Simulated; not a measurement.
The input, for the program:

```yaml
crystal:
  periodic: [false, false, false]
  atoms:
    - {symbol: P, position_ang: [0.000000, 0.000000, -1.596600]}
    - {symbol: N, position_ang: [0.000000, 0.000000, -0.006400]}
    - {symbol: Si, position_ang: [0.000000, 0.000000, 1.603000]}
basis:
  gaussian: {orbitals: def2-SVPD, fitting: {mean_field: def2-universal-jkfit}}
magnetization: {spin_polarized: true, initial_magnetization: 4}
correlation: {method: ccsd_t, electrons: outside_noble_gas}
output: {forces: true}
```

```sh
$ dft run in.yaml --threads 1 --pin off --events-out ev --progress --plain --max-ram 2393MiB
```

**Question.** Roughly how long does this take on 1 thread of Arm Neoverse V1, shared host, and how much host memory?

**Answer.** 31 s wall and 0.24 GiB.

```
333 factors; integrals over basis functions are off by at most 2.3e-1 eV
mean field evaluation 1: about -18601.9416 eV, gradient 1.9e1 eV
mean field evaluation 2: about -18603.1055 eV, gradient 1.5e1 eV
mean field evaluation 4: about -18604.6360 eV, gradient 2.2e0 eV
mean field evaluation 8: about -18605.3628 eV, gradient 3.9e-1 eV
mean field evaluation 16: about -18604.6357 eV, gradient 2.2e0 eV
mean field evaluation 32: about -18602.8686 eV, gradient 1.2e1 eV
mean field evaluation 64: about -18604.0801 eV, gradient 4.7e0 eV
mean field evaluation 96: about -18605.2990 eV, gradient 1.9e0 eV
mean field evaluation 128: about -18604.8489 eV, gradient 4.3e-1 eV
mean field evaluation 160: about -18604.4826 eV, gradient 4.5e-1 eV
...
mean field -18605.36626315 eV, -683.7345990004 hartree, gradient 1.6e-6 eV, S^2 6.289583; 11 other end points of the search recorded, 0 dependent functions left out
determinant -18605.36626315 eV, -683.7345990004 hartree, with singles and doubles -18614.12055366 eV, -684.0563132429 hartree
determinant -18604.85526821 eV, -683.7158202830 hartree, with singles and doubles -18613.15610067 eV, -684.0208702493 hartree
determinant -18604.48722372 eV, -683.7022948972 hartree, with singles and doubles -18612.79047914 eV, -684.0074339058 hartree
determinant -18602.29569479 eV, -683.6217576947 hartree, with singles and doubles -18611.61720591 eV, -683.9643169098 hartree
determinant -18602.24546904 eV, -683.6199119324 hartree, with singles and doubles -18611.40089973 eV, -683.9563678045 hartree
determinant -18602.22983553 eV, -683.6193374113 hartree, with singles and doubles -18609.78812943 eV, -683.8970995889 hartree
11 core orbitals not correlated: weight in the atoms' cores, before any rotation towards them, 1.000 or more for the frozen orbitals, at most 0.000 for the correlated occupied ones
reference -18605.36626315 eV, -683.7345990004 hartree; 9, 5 occupied and 48, 52 virtual orbitals, 333 factors
second order -7.75248628 eV of doubles, -0.00000000 eV of singles
...
cycle   3  -8.75823189 eV  change    7.7e-5 eV  update   1.0e-3
cycle   4  -8.75954793 eV  change   -1.3e-3 eV  update   6.2e-4
cycle   5  -8.76095238 eV  change   -1.4e-3 eV  update   1.9e-4
cycle   6  -8.76126351 eV  change   -3.1e-4 eV  update   1.0e-4
cycle   7  -8.76125923 eV  change    4.3e-6 eV  update   5.7e-5
cycle   8  -8.76124077 eV  change    1.8e-5 eV  update   3.2e-5
cycle   9  -8.76123655 eV  change    4.2e-6 eV  update   2.0e-5
cycle  10  -8.76124173 eV  change   -5.2e-6 eV  update   7.2e-6
cycle  11  -8.76123577 eV  change    6.0e-6 eV  update   3.1e-6
cycle  12  -8.76123249 eV  change    3.3e-6 eV  update   1.2e-6
perturbative correction -0.43308933 eV, -0.0159157392 hartree
the calculation of the forces begins
Total energy: -18614.56058496 eV, -684.0724840949 hartree
Atom 0 at     0.000000     0.000000    -1.596600 Å, force    -0.000000    -0.000000    -0.868397 eV/Å
Atom 1 at     0.000000     0.000000    -0.006400 Å, force     0.000000     0.000000    -1.681632 eV/Å
Atom 2 at     0.000000     0.000000     1.603000 Å, force     0.000000     0.000000     2.550029 eV/Å
Dipole moment:    -0.000000     0.000000     0.212515 e Å
```

Forces (eV/Å):
```
P    0.000  0.000 -0.868
N    0.000  0.000 -1.682
Si   0.000  0.000  2.550
```

The T1 diagnostic is 0.050.
